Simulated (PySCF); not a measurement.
**CH4N (SMILES [CH2]N): UCCSDT/STO-3G**

What is the vertical ionisation energy of CH4N at UCCSDT/STO-3G? The job is set up through a Python script.

Program for the calculation: PySCF 2.14.0.

4 further runs of the same task are left out: 4 set aside as unsound or not needed.

## (1) The system as given

CH4N has 6 atoms, charge 0, and is taken as a doublet. SMILES: `[CH2]N`. The coordinates come from a PBE0-D4/def2-TZVP relaxation. This is one conformer, not always the lowest.

Bond lengths: C1–N2 1.386 Å, C1–H3 1.082 Å, C1–H4 1.082 Å, N2–H5 1.008 Å, N2–H6 1.008 Å. Angles: C1–N2–H5 115.5°, C1–N2–H6 115.5°, N2–C1–H3 116.9°, N2–C1–H4 116.8°, H5–N2–H6 111.4°, H3–C1–H4 118.6°.

## (2) A single-point energy at UCCSDT/STO-3G

File geometry.xyz:

```xyz
6
CH4N
C     -0.319900    -0.571400    -0.195400
N      0.368400     0.544400     0.254100
H     -1.285500    -0.763000     0.252600
H      0.275200    -1.412900    -0.523600
H      1.200400     0.778600    -0.264400
H     -0.196500     1.360300     0.430400
```

File job.py:

```python
from pyscf import gto, cc

mol = gto.M(
    atom='geometry.xyz',
    charge=0,
    verbose=4,
    basis='sto-3g',
    max_memory=1860,
    spin=1,
)

hf = mol.UHF()
hf.conv_tol = 1e-10
hf.kernel()
if not hf.converged:
    hf = hf.newton().run(hf.mo_coeff, hf.mo_occ)

mycc = cc.CCSDT(hf, frozen=2)
mycc.kernel()
e_tot = mycc.e_tot
print(f'total energy: {e_tot:.8f} hartree')
```

On the command line:

```sh
$ OMP_NUM_THREADS=1 python job.py
```

Output:

```text
PySCF version 2.14.0

[INPUT] num. atoms = 6
[INPUT] num. electrons = 17
[INPUT] charge = 0
[INPUT] spin (= nelec alpha-beta = 2S) = 1
[INPUT] symmetry False subgroup None
[INPUT] Mole.unit = angstrom
[INPUT] Symbol           X                Y                Z      unit          X                Y                Z       unit  Magmom
[INPUT]  1 C     -0.319900000000  -0.571400000000  -0.195400000000 AA   -0.604523387248  -1.079789507576  -0.369252484740 Bohr   0.0
[INPUT]  2 N      0.368400000000   0.544400000000   0.254100000000 AA    0.696175104290   1.028766902213   0.480179408252 Bohr   0.0
[INPUT]  3 H     -1.285500000000  -0.763000000000   0.252600000000 AA   -2.429242933128  -1.441861033043   0.477344819065 Bohr   0.0
[INPUT]  4 H      0.275200000000  -1.412900000000  -0.523600000000 AA    0.520052629480  -2.669994041398  -0.989460598822 Bohr   0.0
[INPUT]  5 H      1.200400000000   0.778600000000  -0.264400000000 AA    2.268427239928   1.471340760586  -0.499643587335 Bohr   0.0
[INPUT]  6 H     -0.196500000000   1.360300000000   0.430400000000 AA   -0.371331183477   2.570594447246   0.813338124013 Bohr   0.0

nuclear repulsion = 37.2941177687737
number of shells = 10
number of NR pGTOs = 42
number of NR cGTOs = 14
basis = sto-3g
ecp = {}

******** <class 'pyscf.scf.uhf.UHF'> ********
method = UHF
initial guess = minao
damping factor = 0
level_shift factor = 0
DIIS = <class 'pyscf.scf.diis.CDIIS'>
diis_start_cycle = 1
diis_space = 8
diis_damp = 0
SCF conv_tol = 1e-10
SCF conv_tol_grad = None
SCF max_cycles = 50
direct_scf = True
direct_scf_tol = 1e-13
number electrons alpha = 9  beta = 8
Set gradient conv threshold to 1e-05
init E= -93.5357440890774
[... the frontier-level lines of each cycle are left out ...]

[... 45 lines left out ...]
converged SCF energy = -93.3937420460986  <S^2> = 0.75853225  2S+1 = 2.0085141
[... 12 lines left out ...]
einsum_backend: numpy
_make_eris_incore_UCCSDT
blksize_o_aaa     7    blksize_v_aaa     6
blksize_o_aab     7    blksize_v_aab     6

WARN: A large `blksize_v_aaa` is being used, which may cause large memory consumption
      for storing contraction intermediates. If memory is sufficient, consider using
      `pyscf.cc.uccsdt_highm.UCCSDT` instead.

WARN: A large `blksize_v_aab` is being used, which may cause large memory consumption
      for storing contraction intermediates. If memory is sufficient, consider using
      `pyscf.cc.uccsdt_highm.UCCSDT` instead.

Approximate memory usage estimate
    T3 memory                 126 KB
    R3 memory                 126 KB
    ERIs memory               486 KB
    T1-ERIs memory            486 KB
    Intermediates memory      486 KB
    Block workspace           579 KB
Init t2, MP2 energy = -0.0821260640886178
Init E_corr(UCCSDT) = -0.0821260640890121
cycle =  1  E_corr(UCCSDT) = -0.101524087693  dE = -1.939802360399e-02  norm(d tamps) = 5.90846400e-02
cycle =  2  E_corr(UCCSDT) = -0.108509079463  dE = -6.984991769693e-03  norm(d tamps) = 2.65856111e-02
cycle =  3  E_corr(UCCSDT) = -0.113614211635  dE = -5.105132172332e-03  norm(d tamps) = 1.43955800e-02
cycle =  4  E_corr(UCCSDT) = -0.113739638971  dE = -1.254273358555e-04  norm(d tamps) = 3.88116810e-03
cycle =  5  E_corr(UCCSDT) = -0.113635347699  dE =  1.042912723636e-04  norm(d tamps) = 1.74805032e-03
cycle =  6  E_corr(UCCSDT) = -0.113644062146  dE = -8.714447497324e-06  norm(d tamps) = 4.82189941e-04
cycle =  7  E_corr(UCCSDT) = -0.113642145060  dE =  1.917085794487e-06  norm(d tamps) = 1.84013432e-04
cycle =  8  E_corr(UCCSDT) = -0.113642452834  dE = -3.077738233437e-07  norm(d tamps) = 8.85196400e-05
cycle =  9  E_corr(UCCSDT) = -0.113642576624  dE = -1.237901068318e-07  norm(d tamps) = 4.10286766e-05
cycle = 10  E_corr(UCCSDT) = -0.113642793833  dE = -2.172087766039e-07  norm(d tamps) = 1.37809356e-05
cycle = 11  E_corr(UCCSDT) = -0.113642550267  dE =  2.435660633737e-07  norm(d tamps) = 5.85902641e-06
cycle = 12  E_corr(UCCSDT) = -0.113642354311  dE =  1.959557460601e-07  norm(d tamps) = 2.10406731e-06
cycle = 13  E_corr(UCCSDT) = -0.113642273008  dE =  8.130262639516e-08  norm(d tamps) = 7.88547798e-07
UCCSDT converged
E(UCCSDT) = -93.50738431910712   E_corr = -0.1136422730084919
E_corr(same-spin) = -0.00943265883558017
E_corr(oppo-spin) = -0.104209614172912
total energy: -93.50738432 hartree
```

Run time: 1.4 s. Hardware: 1 thread of Arm Neoverse V2, shared host; peak memory 0.12 GiB.

## (3) The singlet cation at the same level

File input.py:

```python
from pyscf import gto, cc

mol = gto.M(
    atom='''
C     -0.319900    -0.571400    -0.195400
N      0.368400     0.544400     0.254100
H     -1.285500    -0.763000     0.252600
H      0.275200    -1.412900    -0.523600
H      1.200400     0.778600    -0.264400
H     -0.196500     1.360300     0.430400
''',
    verbose=3,
    charge=1,
    spin=0,
    basis='sto-3g',
    max_memory=1860,
)

mf = mol.RHF()
mf.conv_tol = 1e-10
mf.kernel()
if not mf.converged:
    mf = mf.newton().run(mf.mo_coeff, mf.mo_occ)

mycc = cc.CCSDT(mf, frozen=2)
mycc.kernel()
energy = mycc.e_tot
print('E = %.10f Eh' % energy)
```

On the command line:

```sh
$ OMP_NUM_THREADS=1 python input.py
```

Output:

```text
converged SCF energy = -93.1998327091927
_make_eris_incore_RCCSDT

WARN: A large `blksize` is being used, which may cause large memory consumption
      for storing contraction intermediates. If memory is sufficient, consider using
      `pyscf.cc.rccsdt_highm.RCCSDT` instead.

WARN: A large `blksize_oovv` is being used, which may cause large memory consumption
      for storing contraction intermediates. If memory is sufficient, consider using
      `pyscf.cc.rccsdt_highm.RCCSDT` instead.

WARN: A large `blksize_oooo` is being used, which may cause large memory consumption
      for storing contraction intermediates. If memory is sufficient, consider using
      `pyscf.cc.rccsdt_highm.RCCSDT` instead.

RCCSDT converged
E(RCCSDT) = -93.36519513202838   E_corr = -0.165362422835657
E_corr(same-spin) = -0.0150948821775623
E_corr(oppo-spin) = -0.150267540658095
E = -93.3651951320 Eh
```

Run time: 0.97 s. Hardware: 1 thread of Arm Neoverse V2, shared host; peak memory 0.12 GiB.

## (4) What came out

Level: UCCSDT/STO-3G, 2 core orbitals frozen.

```
                                                                quantity         value
                                              doublet CH4N: total energy  -93.50738 Eh
                      doublet CH4N: dipole moment (Hartree–Fock density)        1.01 D
doublet CH4N: HOMO energy (Hartree–Fock orbitals) (highest over α and β)      -6.33 eV
 doublet CH4N: LUMO energy (Hartree–Fock orbitals) (lowest over α and β)       9.69 eV
               doublet CH4N: correlation energy (2 core orbitals frozen)    -113.6 mEh
                         doublet CH4N: ⟨S²⟩ of the reference determinant         0.759
                                             doublet CH4N: T1 diagnostic         0.013
                                            singlet cation: total energy  -93.36520 Eh
                     singlet cation: HOMO energy (Hartree–Fock orbitals)     -20.35 eV
                     singlet cation: LUMO energy (Hartree–Fock orbitals)      -3.83 eV
                   singlet cation: HOMO–LUMO gap (Hartree–Fock orbitals)      16.52 eV
             singlet cation: correlation energy (2 core orbitals frozen)    -165.4 mEh
                                           singlet cation: T1 diagnostic         0.032
                      vertical ionisation energy (to the singlet cation)      3.869 eV
```

The vertical ionisation energy comes to 3.87 eV (373 kJ/mol). In a minimal basis such a difference can be off by several eV, whatever the method. Mulliken charges (doublet CH4N) of the mean-field density run from -0.42 on N2 to +0.18 on H5. The T1 diagnostic (singlet cation) of 0.032 is above the customary mark for such species, so a single reference may not serve. Mulliken charges (singlet cation) of the mean-field density run from -0.28 on N2 to +0.32 on H5; they depend strongly on the basis.
